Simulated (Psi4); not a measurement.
# CH5Al (SMILES [CH3][AlH2]) at B3LYP/def2-TZVP, part 2 of 2

Psi4 1.11. The steps go on from the part before.

### 3 The distorted shape at the same level

Input file calc.inp:

```
memory 1600 mb

molecule {
  C
  Al 1 1.950391
  H 1 1.092908 2 112.60892
  H 1 1.097108 3 106.67039 2 -120.17335
  H 1 1.09311 3 108.56039 4 -114.54577
  H 2 1.590162 1 120.64561 3 -28.39761
  H 2 1.8287 6 118.76014 1 178.69539
  symmetry c1
}

set basis def2-TZVP
set puream true
set e_convergence 1e-09
set d_convergence 1e-08
set scf_type pk
set dft_radial_points 99
set dft_spherical_points 590

e, wfn = gradient("b3lyp", return_wfn=True)
print_variables()
```

Command:

```bash
psi4 -i calc.inp -o calc.out -n 1
```

calc.out:

```text
Psi4 1.11 release

gradient() will perform analytic gradient computation.

   => Loading Basis Set <=

    Name: DEF2-TZVP
    Role: ORBITAL
    Keyword: BASIS

         ---------------------------------------------------------
                                   SCF
                              RKS Reference
                        1 Threads,   1525 MiB Core
         ---------------------------------------------------------

  ==> Geometry <==

    Molecular point group: c1
    Full point group: C1

    Geometry (in Angstrom), charge = 0, multiplicity = 1:

       Center              X                  Y                   Z               Mass
    ------------   -----------------  -----------------  -----------------  -----------------
         C            0.000071458277     0.005367160925    -1.297013024548    12.000000000000
         AL           0.000071458277     0.005367160925     0.653377975452    26.981538530000
         H            0.000071458277     1.014285593736    -1.717169533957     1.007825032230
         H            0.908667924793    -0.488248944756    -1.663675764558     1.007825032230
         H           -0.845855726135    -0.545931797366    -1.715780417452     1.007825032230
         H            0.650710593968     1.208819052651     1.463925596295     1.007825032230
         H           -0.716358176682    -1.396519651254     1.583746522852     1.007825032230

  Running in c1 symmetry.

  Rotational constants: A =      2.24537  B =      0.36120  C =      0.32995 [cm^-1]
  Rotational constants: A =  67314.49255  B =  10828.43441  C =   9891.70252 [MHz]
  Nuclear repulsion =   49.955144764307740

  Charge       = 0
  Multiplicity = 1
  Electrons    = 24
  Nalpha       = 12
  Nbeta        = 12

  ==> Algorithm <==

  SCF Algorithm Type is PK.
  DIIS enabled.
  MOM disabled.
  Fractional occupation disabled.
  Guess Type is SAD.
  Energy threshold   = 1.00e-09
  Density threshold  = 1.00e-08
  Integral threshold = 1.00e-12

  ==> Primary Basis <==

  Basis Set: DEF2-TZVP
    Blend: DEF2-TZVP
    Number of shells: 44
    Number of basis functions: 98
    Number of Cartesian functions: 108
    Spherical Harmonics?: true
    Max angular momentum: 3

  ==> DFT Potential <==

   => LibXC <=

    Version 7.1.2

   => Composite Functional: B3LYP <=

    B3LYP Hyb-GGA Exchange-Correlation Functional

    Deriv               =              1
    GGA                 =           TRUE
    Meta                =          FALSE

    Exchange Hybrid     =           TRUE
    MP2 Hybrid          =          FALSE

   => Exchange Functionals <=

    0.0800   Slater exchange
    0.7200         Becke 88

   => Exact (HF) Exchange <=

    0.2000               HF

   => Correlation Functionals <=

    0.1900   Vosko, Wilk & Nusair (VWN5_RPA)
    0.8100   Lee, Yang & Parr

   => LibXC Density Thresholds  <==

    XC_HYB_GGA_XC_B3LYP:  1.00E-15

   => Molecular Quadrature <=

    Radial Scheme          =       TREUTLER
    Pruning Scheme         =           NONE
    Nuclear Scheme         =       TREUTLER

    Blocking Scheme        =         OCTREE
    BS radius alpha        =              1
    Pruning alpha          =              1
    Radial Points          =             99
    Spherical Points       =            590
    Total Points           =         390865
    Total Blocks           =           2849
    Max Points             =            256
    Max Functions          =             98
    Weights Tolerance      =       1.00E-15

  ==> Integral Setup <==

  Using in-core PK algorithm.
   Calculation information:
      Number of atoms:                   7
      Number of AO shells:              44
      Number of primitives:             77
      Number of atomic orbitals:       108
      Number of basis functions:        98

      Integral cutoff                 1.00e-12
      Number of threads:                 1

  Performing in-core PK
  Using 23537052 doubles for integral storage.
  We computed 465671 shell quartets total.
  Whereas there are 490545 unique shell quartets.

  ==> DiskJK: Disk-Based J/K Matrices <==

    J tasked:                  Yes
    K tasked:                  Yes
    wK tasked:                  No
    Memory [MiB]:              703
    Schwarz Cutoff:          1E-12

  Cached 33.3% of DFT collocation blocks in 0.304 [GiB].

  Minimum eigenvalue in the overlap matrix is 1.6759797395E-03.
  Reciprocal condition number of the overlap matrix is 2.4097340357E-04.
    Using symmetric orthogonalization.

  ==> Pre-Iterations <==

  SCF Guess: Superposition of Atomic Densities via on-the-fly atomic UHF (no occupation information).

   -------------------------
    Irrep   Nso     Nmo
   -------------------------
     A         98      98
   -------------------------
    Total      98      98
   -------------------------

  ==> Iterations <==

                        Total Energy        Delta E     RMS |[F,P]|

   @RKS iter SAD:  -282.89414092727247   -2.82894e+02   0.00000e+00
   @RKS iter   1:  -283.23018384609577   -3.36043e-01   8.56034e-03 ADIIS/DIIS
   @RKS iter   2:  -282.96015950087593    2.70024e-01   9.77735e-03 ADIIS/DIIS
   @RKS iter   3:  -283.56199111321729   -6.01832e-01   9.77496e-04 ADIIS/DIIS
   @RKS iter   4:  -283.56799652927066   -6.00542e-03   1.69581e-04 ADIIS/DIIS
   @RKS iter   5:  -283.56809169218087   -9.51629e-05   1.97943e-05 DIIS
   @RKS iter   6:  -283.56809265184228   -9.59661e-07   4.84098e-06 DIIS
   @RKS iter   7:  -283.56809278073803   -1.28896e-07   7.42835e-07 DIIS
   @RKS iter   8:  -283.56809278430512   -3.56710e-09   1.47036e-07 DIIS
   @RKS iter   9:  -283.56809278447736   -1.72236e-10   1.87571e-08 DIIS
   @RKS iter  10:  -283.56809278447992   -2.55795e-12   5.77520e-09 DIIS
  Energy and wave function converged.

  ==> Post-Iterations <==

   Electrons on quadrature grid:
      Ntotal   =   24.0000000131 ; deviation = 1.309e-08

    Orbital Energies [Eh]
    ---------------------

    Doubly Occupied:

       1A    -56.027056     2A    -10.150567     3A     -4.134211
       4A     -2.692687     5A     -2.684036     6A     -2.683051
       7A     -0.686490     8A     -0.404257     9A     -0.402120
      10A     -0.398749    11A     -0.296702    12A     -0.281597

    Virtual:

      13A     -0.058912    14A      0.004830    15A      0.032004
      16A      0.074350    17A      0.092350    18A      0.096757
      19A      0.104161    20A      0.144714    21A      0.148985
      22A      0.183280    23A      0.192303    24A      0.201348
      25A      0.221322    26A      0.234061    27A      0.260208
      28A      0.263560    29A      0.309287    30A      0.321438
      31A      0.357406    32A      0.408469    33A      0.453086
      34A      0.458515    35A      0.462799    36A      0.489864
      37A      0.610126    38A      0.654976    39A      0.672050
      40A      0.714197    41A      0.720936    42A      0.752757
      43A      0.770797    44A      0.774538    45A      0.797486
      46A      0.825670    47A      0.850906    48A      0.890723
      49A      0.974589    50A      0.977534    51A      1.041698
      52A      1.111483    53A      1.112184    54A      1.146271
      55A      1.484371    56A      1.532712    57A      1.544211
      58A      1.556860    59A      1.680147    60A      1.686791
      61A      1.772349    62A      1.782585    63A      1.832902
      64A      1.876732    65A      1.913842    66A      1.977950
      67A      2.035015    68A      2.045814    69A      2.095475
      70A      2.143676    71A      2.186587    72A      2.256979
      73A      2.306634    74A      2.367304    75A      2.402008
      76A      2.423709    77A      2.570665    78A      2.593961
      79A      2.664698    80A      2.731173    81A      2.863828
      82A      3.117910    83A      3.131944    84A      3.154963
      85A      3.249742    86A      3.275046    87A      3.321371
      88A      3.517652    89A      3.548552    90A      3.553494
      91A      4.214401    92A      4.235734    93A      4.332136
      94A      7.477191    95A      9.150238    96A      9.249160
      97A      9.456168    98A     22.132444

    Final Occupation by Irrep:
              A
    DOCC [    12 ]
    NA   [    12 ]
    NB   [    12 ]

  @RKS Final Energy:  -283.56809278447992

   => Energetics <=

    Nuclear Repulsion Energy =             49.9551447643077395
    One-Electron Energy =                -490.4011843321212041
    Two-Electron Energy =                 177.8010965053686618
    DFT Exchange-Correlation Energy =     -20.9231497220351272
    Empirical Dispersion Energy =           0.0000000000000000
    VV10 Nonlocal Energy =                  0.0000000000000000
    Total Energy =                       -283.5680927844799157

Computation Completed

Properties will be evaluated at   0.000000,   0.000000,   0.000000 [a0]

Properties computed using the SCF density matrix

 Multipole Moments:

 ------------------------------------------------------------------------------------
     Multipole            Electronic (a.u.)      Nuclear  (a.u.)        Total (a.u.)
 ------------------------------------------------------------------------------------

 L = 1.  Multiply by 2.5417464519 to convert [e a0] to [Debye]
 Dipole X            :          0.0781738           -0.0026574            0.0755164
 Dipole Y            :          0.3581380           -0.1995923            0.1585457
 Dipole Z            :          2.1197077           -2.5267869           -0.4070793
 Magnitude           :                                                    0.4433430

 ------------------------------------------------------------------------------------

	total time  =         16 seconds =       0.27 minutes

         ------------------------------------------------------------
                                   SCF GRAD
         ------------------------------------------------------------

  ==> Geometry <==

    Molecular point group: c1
    Full point group: C1

    Geometry (in Angstrom), charge = 0, multiplicity = 1:

       Center              X                  Y                   Z               Mass
    ------------   -----------------  -----------------  -----------------  -----------------
         C            0.000071458277     0.005367160925    -1.297013024548    12.000000000000
         AL           0.000071458277     0.005367160925     0.653377975452    26.981538530000
         H            0.000071458277     1.014285593736    -1.717169533957     1.007825032230
         H            0.908667924793    -0.488248944756    -1.663675764558     1.007825032230
         H           -0.845855726135    -0.545931797366    -1.715780417452     1.007825032230
         H            0.650710593968     1.208819052651     1.463925596295     1.007825032230
         H           -0.716358176682    -1.396519651254     1.583746522852     1.007825032230

  Nuclear repulsion =   49.955144764307740

  ==> Basis Set <==

  Basis Set: DEF2-TZVP
    Blend: DEF2-TZVP
    Number of shells: 44
    Number of basis functions: 98
    Number of Cartesian functions: 108
    Spherical Harmonics?: true
    Max angular momentum: 3

  ==> DirectJKGrad: Integral-Direct SCF Gradients <==

    Gradient:                    1
    J tasked:                  Yes
    K tasked:                  Yes
    wK tasked:                  No
    Integrals threads:           1
    Schwarz Cutoff:          1E-12

  ==> DFT Potential <==

   => LibXC <=

    Version 7.1.2

   => Composite Functional: B3LYP <=

    B3LYP Hyb-GGA Exchange-Correlation Functional

    Deriv               =              1
    GGA                 =           TRUE
    Meta                =          FALSE

    Exchange Hybrid     =           TRUE
    MP2 Hybrid          =          FALSE

   => Exchange Functionals <=

    0.0800   Slater exchange
    0.7200         Becke 88

   => Exact (HF) Exchange <=

    0.2000               HF

   => Correlation Functionals <=

    0.1900   Vosko, Wilk & Nusair (VWN5_RPA)
    0.8100   Lee, Yang & Parr

   => LibXC Density Thresholds  <==

    XC_HYB_GGA_XC_B3LYP:  1.00E-15

   => Molecular Quadrature <=

    Radial Scheme          =       TREUTLER
    Pruning Scheme         =           NONE
    Nuclear Scheme         =       TREUTLER

    Blocking Scheme        =         OCTREE
    BS radius alpha        =              1
    Pruning alpha          =              1
    Radial Points          =             99
    Spherical Points       =            590
    Total Points           =         390865
    Total Blocks           =           2849
    Max Points             =            256
    Max Functions          =             98
    Weights Tolerance      =       1.00E-15

  -Total Gradient:
     Atom            X                  Y                   Z
    ------   -----------------  -----------------  -----------------
       1        0.000537663445     0.001353175997     0.001490175947
       2        0.013689613977     0.026835792396    -0.020527307191
       3        0.000134075375     0.000061916403    -0.000621748489
       4        0.000274157780    -0.000059944236    -0.000271051899
       5       -0.000458905234    -0.000337458984    -0.000114404886
       6        0.001120175832     0.002091758995     0.000199004006
       7       -0.015297080735    -0.029945198603     0.019845216119

	total time  =          6 seconds =       0.10 minutes

  Variable Map:
  ----------------------------------------------------------------------------
  "CURRENT ENERGY"              =>    -283.568092784480
  "CURRENT REFERENCE ENERGY"    =>    -283.568092784480
  "DD SOLVATION ENERGY"         =>       0.000000000000
  "DFT FUNCTIONAL TOTAL ENERGY" =>    -283.568092784480
  "DFT TOTAL ENERGY"            =>    -283.568092784480
  "DFT VV10 ENERGY"             =>       0.000000000000
  "DFT XC ENERGY"               =>     -20.923149722035
  "GRID ELECTRONS ALPHA"        =>      12.000000006547
  "GRID ELECTRONS BETA"         =>      12.000000006547
  "GRID ELECTRONS TOTAL"        =>      24.000000013094
  "NUCLEAR REPULSION ENERGY"    =>      49.955144764308
  "ONE-ELECTRON ENERGY"         =>    -490.401184332121
  "PCM POLARIZATION ENERGY"     =>       0.000000000000
  "PE ENERGY"                   =>       0.000000000000
  "SCF ITERATION ENERGY"        =>    -283.568092784480
  "SCF ITERATIONS"              =>      10.000000000000
  "SCF TOTAL ENERGY"            =>    -283.568092784480
  "TWO-ELECTRON ENERGY"         =>     177.801096505369
  "XC GRID RADIAL POINTS"       =>      99.000000000000
  "XC GRID SPHERICAL POINTS"    =>     590.000000000000
  "XC GRID TOTAL POINTS"        =>  390865.000000000000

  Array Variable Map:
  ----------------------------------------------------------------------------
  "CURRENT DIPOLE"              =>       0.075516385691 ... -0.407079251377 1 by 3
  "CURRENT GRADIENT"            =>       0.000537663445 ... 0.019845216119 7 by 3
  "DFT TOTAL GRADIENT"          =>       0.000537663445 ... 0.019845216119 7 by 3
  "SCF DIPOLE"                  =>       0.075516385691 ... -0.407079251377 1 by 3
  "SCF TOTAL ENERGIES"          =>    -282.894140927272 ... -283.568092784480 1 by 11
  "SCF TOTAL GRADIENT"          =>       0.000537663445 ... 0.019845216119 7 by 3

    Psi4 run time: 0:00:21.51
```

Run time: 23 s. Hardware: 1 thread of Intel Xeon Platinum 8488C (Sapphire Rapids), shared host; peak memory 0.73 GiB.

### 4 Summary of results

The summary covers parts 1 to 2.

At B3LYP/def2-TZVP:

```
                                                          quantity          value
                                         first shape: total energy  -283.57862 Eh
                                        first shape: dipole moment         0.73 D
                                          first shape: HOMO energy       -7.87 eV
                                          first shape: LUMO energy       -1.52 eV
                                        first shape: HOMO–LUMO gap        6.35 eV
                             first shape: largest force on an atom     0.147 eV/Å
                                     distorted shape: total energy  -283.56809 Eh
                                    distorted shape: dipole moment         1.13 D
                                      distorted shape: HOMO energy       -7.66 eV
                                      distorted shape: LUMO energy       -1.60 eV
                                    distorted shape: HOMO–LUMO gap        6.06 eV
                         distorted shape: largest force on an atom     2.008 eV/Å
energy change with the Al2–H7 bond stretched from 1.590 to 1.829 Å       0.286 eV
```

What this shows: With the Al2–H7 bond stretched from 1.590 to 1.829 Å the energy rises by 0.29 eV (6.6 kcal/mol). The first shape isn't relaxed at this level, so the change isn't measured from a minimum.
